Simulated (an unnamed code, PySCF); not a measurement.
Molecule: difluoroborane, sum formula BHF2 (charge 0, singlet). 
Coordinates optimised at B3LYP-D3(BJ)/def2-TZVP (unnamed code):
```
B
F 1 1.3177
F 1 1.3177 2 118.08
H 1 1.1868 2 120.96 3 -180.00
```
Charge 0, spin multiplicity 1.

Property: vertical ionisation energy (to the doublet state of charge +1; each state is the SCF solution reached for its spin), in eV. Valence correlation only, unless marked. UHF or UKS for open shells. Spin-orbit coupling is left out. Non-relativistic. CBS(X,Y): correlation extrapolated as X^-3; Hartree-Fock from the larger set. The bracket is a focal-point correction in the basis named.

Level to compare with: RI-MP2/CBS(aug-cc-pVTZ,aug-cc-pVQZ)+[CCSD(T)-MP2]/aug-cc-pVTZ (unnamed code), 14.56 eV. It is a level with limits of its own, and the differences hold the functionals' basis error too.

### Question
Rank these functionals by how close they come to RI-MP2/CBS(aug-cc-pVTZ,aug-cc-pVQZ)+[CCSD(T)-MP2]/aug-cc-pVTZ, closest first: M06-2X/def2-TZVPD (PySCF); SVWN5/def2-TZVPD (unnamed code); wB97X-V/def2-TZVPD (unnamed code); PBE/def2-TZVPD (unnamed code).

### Answer
M06-2X/def2-TZVPD (hybrid meta-GGA, 14.42 eV, difference -0.14), wB97X-V/def2-TZVPD (range-separated hybrid with VV10, 14.23 eV, difference -0.33), SVWN5/def2-TZVPD (LDA, 13.70 eV, difference -0.86), PBE/def2-TZVPD (GGA, 13.53 eV, difference -1.03)
